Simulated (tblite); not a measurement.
C4H7NO.
Geometry (GFN2-xTB, Å), atoms numbered from 1 in this order:
```xyz
13
C4H7NO angstrom
C      2.0353    0.5335    0.9236
C      1.5822   -0.5537    0.3115
N      0.7056   -0.5750   -0.7465
C     -0.5262   -0.3464   -0.7252
C     -1.3820   -0.0591    0.4825
O     -2.7343    0.1558    0.1696
H      2.8301    0.4768    1.6440
H      1.6552    1.5134    0.6897
H      2.0094   -1.5293    0.5123
H     -1.0519   -0.3896   -1.6760
H     -0.9618    0.7926    1.0382
H     -1.3599   -0.9291    1.1479
H     -2.8060    0.9108   -0.4250
```

Method: GFN2-xTB as coded in tblite; computed harmonic values from a numerical Hessian at the method's own geometry, unscaled. Errors from tens to a few hundred cm⁻¹ against measured bands are possible. One conformer, not necessarily the lowest. The optimisation stopped once no atom felt more than 0.01 eV/Å.

Lowest wavenumbers of the output (negative numbers stand for imaginary wavenumbers):
```
mode    cm-1
  1     -28.1
  2      93.1
  3     151.2
  4     265.1
  5     312.4
  6     354.2
  7     502.2
  8     559.7
```

Question: Is this structure a minimum?

Answer: Not by this Hessian. 1 mode is imaginary beyond 20i (28i cm⁻¹), so at this level the point lies at or near a first-order saddle. The curvature is small, so loose convergence or finite differences may be the whole cause.

Question: Which atoms move in the imaginary mode?

Answer: 28i: C5 (carbinol carbon (C–OH)) 28 %, O6 (alcohol oxygen) 20 %, H11 (methylene hydrogen) 15 %, H12 (methylene hydrogen) 15 %. These are shares of the mass-weighted motion.

Question: What is the remedy?

Answer: Step along that mode in both directions, optimise again with tighter thresholds and repeat the frequencies. The zero-point energy of this point (64.2 kcal/mol) counts the 32 real modes alone, and thermal corrections from it aren't those of a minimum.
